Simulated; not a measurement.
Input:

Input:
```yaml
crystal:
  periodic: [false, false, false]
  atoms:
    - {symbol: C, position_ang: [-0.52646567, 0.01746338, 0.04063338]}
    - {symbol: S, position_ang: [1.15283071, 0.77226560, -0.12102788]}
    - {symbol: H, position_ang: [-0.56802052, -0.49983673, 0.93013567]}
    - {symbol: H, position_ang: [-1.24249677, 0.77365854, -0.07271257]}
    - {symbol: H, position_ang: [-0.66461197, -0.66536689, -0.83914534]}
    - {symbol: H, position_ang: [1.84375192, -0.36339106, 0.02159881]}
basis:
  gaussian:
    orbitals: def2-TZVP
hamiltonian:
  xc: b3lyp
  dispersion: d3bj
magnetization: {spin_polarized: true, initial_magnetization: 2}
relax: {f_tol: 0.002, max_steps: 150}
```

Q: Which total energy does the run end on?

A: -438.61701 Eh (B3LYP-D3(BJ)/def2-TZVP). This is the triplet (⟨S²⟩ = 2.01), not the singlet ground state of methanethiol, and the S–H bond breaks during the relaxation: the run ends on a CH3S radical with a loosely bound H atom. The basis has 92 functions.
